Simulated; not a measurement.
C₃H₃F₃, SMILES `F[C@H]1[C@@H](F)[C@H]1F`, relaxed with RKS PBE-D4/def2-SVP in the Gaussian-basis code of the program from a rough embedded geometry. The force threshold is 0.03 eV/Å; the program also tests the step.

The species carries charge 0 and has multiplicity 1.

Start:

```xyz
9

F    -0.315    1.825   -0.567
C    -0.309    0.453   -0.673
C    -0.573   -0.367    0.580
F    -0.770    0.340    1.689
C     0.822   -0.298   -0.042
F     1.760    0.429    0.631
H    -0.698    0.090   -1.620
H    -1.151   -1.287    0.514
H     1.233   -1.185   -0.512
```

Question: By how much does the energy fall, and how many steps does the optimiser take? (An estimate is asked.)

Answer: Computed: 5.64 kJ/mol, in 4 steps, 1 of them rejected.

Question: Which bonds change most? (Best estimate.)

Answer: Computed: C3–F4 from 1.330 to 1.358 Å; C5–H9 from 1.085 to 1.106 Å; C2–C5 from 1.497 to 1.518 Å; C2–H7 from 1.086 to 1.106 Å.

Question: Give the relaxed structure. (Estimate.)

Answer: the program gave:
```xyz
9

F    -0.310    1.804   -0.558
C    -0.313    0.452   -0.688
C    -0.568   -0.356    0.572
F    -0.761    0.347    1.717
C     0.826   -0.303   -0.028
F     1.747    0.439    0.640
H    -0.715    0.103   -1.657
H    -1.160   -1.289    0.520
H     1.254   -1.197   -0.519
```
